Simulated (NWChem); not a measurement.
Molecule: trifluoromethane (CHF$_{3}$); SMILES FC(F)F

Computed with NWChem. Medium grid unless said otherwise, to which SCAN and Minnesota functionals are sensitive. Structure relaxed at the PBE0/def2-SVP level. Hybrids' shares of exact exchange are those that their runs print; pure functionals count as 0. The functionals differ in more than this share.

```
row                                     share of exact exchange  highest occupied level (eV)
--------------------------------------  -----------------------  ---------------------------
LDA (Slater exchange, VWN5)/def2-TZVPD                     0.00                        -9.62
PBE/def2-TZVPD                                             0.00                        -9.46
B3LYP/def2-TZVPD                                           0.20                       -11.13
PBE0/def2-TZVPD                                            0.25                       -11.34
M06-2X/def2-TZVPD                                          0.54                       -13.18
Hartree-Fock/def2-TZVPD                                    1.00                     withheld
```

Problem. Fit a straight line of the last column on the one before it, predict the withheld value, and compare with the run.

Solution. 
1. Means of the 5 shown rows: x = 0.198, y = -10.946. Slope Σ(x − x̄)(y − ȳ)/Σ(x − x̄)² = -1.342/0.1981 = -6.773; intercept -9.605.
2. The shown rows scatter about the line by 0.108 (root mean square); the largest residual is -0.17, at B3LYP/def2-TZVPD.
3. At x = 1.00 (Hartree-Fock/def2-TZVPD; beyond the shown range) the line gives -16.38.
4. The run gives -16.16, +0.22 from the line, 2.0 times the scatter.
